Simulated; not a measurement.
`[SiH3]N[SiH3]` + `[OH]`• → `[SiH3][N][SiH3]`• + H₂O at 400 K and 1 bar (hydrogen abstraction from the N–H bond).

Program: an electronic-structure code. Geometries: PBE0-D4/def2-TZVP. ΔE: electronic, gas phase. CCSD(T)/CBS adds triple-zeta CCSD(T) − MP2 to the extrapolated MP2 energy (def2 sets, frozen cores). This one scheme is used for every species. Open shells (•) are unrestricted, without spin–orbit coupling.

```csv
species,CCSD(T)/CBS energy (Eh),H − E (kJ/mol),S (J/(mol·K))
`[SiH3]N[SiH3]`,-637.10515,203.4,366.8
`[OH]`•,-75.67771,34.1,192.6
`[SiH3][N][SiH3]`•,-636.41612,168.5,374.3
H₂O,-76.37941,69.8,198.6
```

H − E and S are ideal-gas, rigid-rotor, harmonic terms from PBE0-D4/def2-TZVP, with the whole ground term of open shells counted as degenerate. 1 Eh = 2625.50 kJ/mol, R = 8.31446 J/(mol·K).

Task: By hand: ΔE, ΔH, ΔS and ΔG.

Result: ΔE = (-636.41612) + (-76.37941) − (-637.10515) − (-75.67771) = -0.01267 Eh = -33.3 kJ/mol. Δ(H − E) = 168.5 + 69.8 − 203.4 − 34.1 = 0.8, so ΔH = -32.5 kJ/mol. ΔS = 374.3 + 198.6 − 366.8 − 192.6 = 13.5 J/(mol·K). ΔG = -32.5 − 400 × (13.5)/1000 = -37.9 kJ/mol.

Task: By hand: the equilibrium constant, and the temperature at which ΔG would vanish if ΔH and ΔS stayed fixed.

Result: log₁₀ K = −ΔG/(RT ln 10) = 4.9. ΔH and −TΔS have one sign here, so there is no such temperature.

The number of gas molecules stays the same, so ΔS is small and ΔH decides. A doubt of 5 kJ/mol in ΔE shifts log₁₀ K by 0.7 here. Modes under 60 cm⁻¹, often nearly free rotors, make the harmonic entropy too high. These are equilibria of isolated gas molecules and say nothing of rates. Largest T1 diagnostic: 0.018 (customary marks: 0.02 for closed shells, 0.045 for open ones).

Wall times of runs on species here (2 to 10 atoms): PBE0-D4/def2-TZVP relaxation (4 runs), 0.8 to 76 s each; PBE0-D4/def2-TZVP vibrational analysis (4 runs), 0.8 s to 2.8 min each. They ran on 2 threads of AMD EPYC 7R13 (where recorded). Some hosts were shared with other jobs. The program was a development build.
